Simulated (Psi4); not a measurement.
# UHSE06/aug-cc-pVTZ run of NH (imidogen)

Aim: the vertical ionisation energy of NH (imidogen) at UHSE06/aug-cc-pVTZ, from 2 runs. 

Program for the calculation: Psi4 1.11.

### 1 The system as given

NH has 2 atoms, charge 0, and is taken as a triplet. As SMILES, `[NH]`. The bond length is the measured one.

Bond lengths: N1–H2 1.036 Å.

### 2 A single-point energy at UHSE06/aug-cc-pVTZ

input.inp

```
memory 1600 mb

molecule mol {
  0 3
  N
  H 1 R2

  R2 = 1.03621
  symmetry c1
}

set reference uks
set puream true
set e_convergence 1e-09
set d_convergence 1e-08
set scf_type pk
set dft_radial_points 99
set dft_spherical_points 590
set maxiter 100

e_tot, wfn = energy("hse06/aug-cc-pVTZ", return_wfn=True)
```

Started as:

```
$ psi4 -i input.inp -o input.out -n 1
```

input.out:

```text
[...]
  Running in c1 symmetry.
[...]
  Nuclear repulsion =    3.574797072687971
[...]
  Multiplicity = 3
[...]
  Nalpha       = 5
  Nbeta        = 3
[...]
    Number of basis functions: 69
[...]
   @UKS iter   1:   -55.15036400484725   -4.93535e-01   4.00372e-03 DIIS/ADIIS
[...]
   @UKS iter   9:   -55.18509658544031   -2.01084e-11   3.29502e-09 DIIS
[...]
   @S^2 Observed:                2.006438611E+00
[...]
    Orbital Energies [Eh]
    ---------------------
    Alpha Occupied:
       1A    -14.451360     2A     -0.859106     3A     -0.406032
       4A     -0.343711     5A     -0.343711
    Alpha Virtual:
       6A     -0.014494     7A      0.070149     8A      0.070149
       9A      0.072593    10A      0.094239    11A      0.151447
      12A      0.186542    13A      0.186542    14A      0.314720
      15A      0.331814    16A      0.331814    17A      0.392691
      18A      0.440893    19A      0.440893    20A      0.593261
      21A      0.593261    22A      0.611648    23A      0.640127
      24A      0.780055    25A      0.780055    26A      0.803858
[...]
  @UKS Final Energy:   -55.18509658544031
   => Energetics <=
    Nuclear Repulsion Energy =              3.5747970726879710
    One-Electron Energy =                 -81.6322869699792193
    Two-Electron Energy =                  28.3886109540898808
    DFT Exchange-Correlation Energy =      -5.5162176422389466
    Empirical Dispersion Energy =           0.0000000000000000
    VV10 Nonlocal Energy =                  0.0000000000000000
    Total Energy =                        -55.1850965854403128
  UHF NO Occupations:
  HONO-2 :    3  A 1.9974962
  HONO-1 :    4  A 1.0000000
[...]
 Multipole Moments:
 ------------------------------------------------------------------------------------
     Multipole            Electronic (a.u.)      Nuclear  (a.u.)        Total (a.u.)
 ------------------------------------------------------------------------------------
 L = 1.  Multiply by 2.5417464519 to convert [e a0] to [Debye]
 Dipole X            :         -0.0000000            0.0000000           -0.0000000
 Dipole Y            :         -0.0000000            0.0000000           -0.0000000
 Dipole Z            :         -0.3025172            0.9063969            0.6038797
 Magnitude           :                                                    0.6038797
[...]
```

Wall time 20 s (1 thread of Intel Xeon Platinum 8259CL at 2.50GHz (Skylake/Cascade Lake), shared host); peak memory 0.52 GiB.

### 3 The doublet cation: energy and gradient at UHSE06/aug-cc-pVTZ

calc.py

```python
import psi4

psi4.set_memory(1600000000)
psi4.set_num_threads(1)
psi4.core.set_output_file('run.log', False)

m = psi4.geometry("""
1 2
N      0.000000     0.000000     0.000000
H      0.000000     0.000000     1.036210
symmetry c1
no_reorient
no_com
""")

psi4.set_options({
    'basis': 'aug-cc-pVTZ',
    'reference': 'uks',
    'puream': True,
    'e_convergence': 1e-09,
    'd_convergence': 1e-08,
    'scf_type': 'pk',
    'dft_radial_points': 99,
    'dft_spherical_points': 590,
    'maxiter': 100,
})

e_tot, wfn = psi4.gradient('hse06', return_wfn=True)
psi4.oeprop(wfn, 'LOWDIN_CHARGES', 'WIBERG_LOWDIN_INDICES', 'DIPOLE')
print('gradient / Eh bohr^-1')
print(e_tot.np.round(6))
print(f'energy = {wfn.energy():.10f} Eh')
for k, v in sorted(psi4.core.scalar_variables().items()):
    print(f'{k:45s} {v:18.10f}')
```

Started as:

```
$ python calc.py
```

run.log:

```text
[...]
  Running in c1 symmetry.
[...]
  Nuclear repulsion =    3.574797072687968
[...]
  Multiplicity = 2
[...]
  Nalpha       = 4
  Nbeta        = 3
[...]
    Number of basis functions: 69
[...]
   @UKS iter   1:   -54.66416620466284   -7.33756e-03   2.33168e-03 DIIS/ADIIS
[...]
   @UKS iter   9:   -54.67994876828986    5.47118e-13   1.12159e-09 DIIS
[...]
   @S^2 Observed:                7.527587899E-01
[...]
    Orbital Energies [Eh]
    ---------------------
    Alpha Occupied:
       1A    -15.022653     2A     -1.311199     3A     -0.855003
       4A     -0.814770
    Alpha Virtual:
       5A     -0.664879     6A     -0.262708     7A     -0.142249
       8A     -0.132152     9A     -0.123989    10A     -0.095896
      11A     -0.046704    12A     -0.033792    13A     -0.032709
      14A      0.054298    15A      0.057524    16A      0.091853
      17A      0.154870    18A      0.183894    19A      0.187424
      20A      0.290610    21A      0.303637    22A      0.325697
      23A      0.354844    24A      0.501114    25A      0.502093
[...]
  @UKS Final Energy:   -54.67994876828986
   => Energetics <=
    Nuclear Repulsion Energy =              3.5747970726879683
    One-Electron Energy =                 -77.6751081902573617
    Two-Electron Energy =                  24.6239902040824958
    DFT Exchange-Correlation Energy =      -5.2036278548029697
    Empirical Dispersion Energy =           0.0000000000000000
    VV10 Nonlocal Energy =                  0.0000000000000000
    Total Energy =                        -54.6799487682898615
  UHF NO Occupations:
  HONO-2 :    2  A 1.9998066
  HONO-1 :    3  A 1.9988142
[...]
  -Total Gradient:
     Atom            X                  Y                   Z
    ------   -----------------  -----------------  -----------------
       1        0.000000000000     0.000000000000     0.027593795486
       2       -0.000000000000     0.000000000000    -0.027582133038
[...]
 Multipole Moments:
 ------------------------------------------------------------------------------------
     Multipole            Electronic (a.u.)      Nuclear  (a.u.)        Total (a.u.)
 ------------------------------------------------------------------------------------
 L = 1.  Multiply by 2.5417464519 to convert [e a0] to [Debye]
 Dipole X            :          0.0000000            0.0000000            0.0000000
 Dipole Y            :         -0.0000000            0.0000000           -0.0000000
 Dipole Z            :         -1.0505677            1.9581531            0.9075854
 Magnitude           :                                                    0.9075854
[...]
```

The script printed:

```text
gradient / Eh bohr^-1
[[ 0.        0.        0.027594]
 [-0.        0.       -0.027582]]
energy = -54.6799487683 Eh
CURRENT ENERGY                                    -54.6799487683
CURRENT REFERENCE ENERGY                          -54.6799487683
DD SOLVATION ENERGY                                 0.0000000000
DFT FUNCTIONAL TOTAL ENERGY                       -54.6799487683
DFT TOTAL ENERGY                                  -54.6799487683
DFT VV10 ENERGY                                     0.0000000000
DFT XC ENERGY                                      -5.2036278548
GRID ELECTRONS ALPHA                                4.0000000019
GRID ELECTRONS BETA                                 3.0000000013
GRID ELECTRONS TOTAL                                7.0000000031
NUCLEAR REPULSION ENERGY                            3.5747970727
ONE-ELECTRON ENERGY                               -77.6751081903
PCM POLARIZATION ENERGY                             0.0000000000
PE ENERGY                                           0.0000000000
SCF ITERATION ENERGY                              -54.6799487683
SCF ITERATIONS                                      9.0000000000
SCF TOTAL ENERGY                                  -54.6799487683
TWO-ELECTRON ENERGY                                24.6239902041
XC GRID RADIAL POINTS                              99.0000000000
XC GRID SPHERICAL POINTS                          590.0000000000
XC GRID TOTAL POINTS                           114720.0000000000
```

Run time: 22 s. Hardware: 1 thread of Intel Xeon Platinum 8259CL at 2.50GHz (Skylake/Cascade Lake), shared host; peak memory 0.52 GiB.

### 4 Summary of results

At UHSE06/aug-cc-pVTZ:

| quantity | value |
| --- | --- |
| triplet NH: total energy | -55.18510 Eh |
| triplet NH: dipole moment | 1.53 D |
| triplet NH: HOMO energy (highest over α and β) | -9.35 eV |
| triplet NH: LUMO energy (lowest over α and β) | -2.97 eV |
| triplet NH: ⟨S²⟩ | 2.006 |
| doublet cation: total energy | -54.67995 Eh |
| doublet cation: HOMO energy (highest over α and β) | -22.17 eV |
| doublet cation: LUMO energy (lowest over α and β) | -18.09 eV |
| doublet cation: ⟨S²⟩ | 0.753 |
| doublet cation: largest force on an atom | 1.419 eV/Å |
| vertical ionisation energy (to the doublet cation) | 13.746 eV |

In words: The vertical ionisation energy comes to 13.75 eV (317 kcal/mol).
